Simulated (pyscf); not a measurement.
O=W(F)(F)(F)–F + HF → HO–W(F)(F)(F)(F)–F, an addition across a multiple bond or ene-type step (singlet surface; F–H broken, H–O, F–W formed). Structures and frequencies: ωB97X-D3(BJ)/def2-SVP in PySCF. Energies in kcal/mol from the separated reactants.

Small-basis levels: PySCF, no dispersion term, spherical d functions. AM1 to PM7: differences of heats of formation from MOPAC. GFN2-xTB: tblite. Cost: rough CPU time at the saddle relative to B3LYP/6-31G*+LANL2DZ, from one job on a shared machine.

| level | barrier | reaction energy | cost |
|---|---|---|---|
| HF/6-31G*+LANL2DZ | 25.9 | -10.9 | 0.2 |
| MP2/6-31G*+LANL2DZ | 18.1 | -3.1 | 0.2 |
| SVWN5/6-31G*+LANL2DZ | -13.8 | -31.5 | 1 |
| B3LYP/LANL2DZ | 16.5 | -21.1 | 0.8 |
| B3LYP/6-31G*+LANL2DZ | 7.1 | -16.3 | 1 |
| B3LYP/6-311+G**+LANL2DZ | 22.4 | -3.2 | 2 |
| PBE/def2-SVP | 1.5 | -20.0 | 2 |
| GFN2-xTB | -42.9 | -95.6 | – |
| PM7 | 25.7 | -32.9 | – |
| ωB97M-D3(BJ)/def2-TZVP | 16.3 | -10.6 | – |

Against the last row the barrier runs from -59.2 (GFN2-xTB) to +9.6 kcal/mol (HF/6-31G*+LANL2DZ). At SVWN5/6-31G*+LANL2DZ, GFN2-xTB this geometry lies under one side, so the entry may be no barrier of that level: it is a single point on another level's saddle. ωB97M-D3(BJ)/def2-TZVP has limits of its own. This is the saddle that the search found; another between the same sides may lie lower. Tungsten carries the def2 core potential in the def2 rows and the LANL2DZ one in the LANL2DZ rows, without spin-orbit coupling.
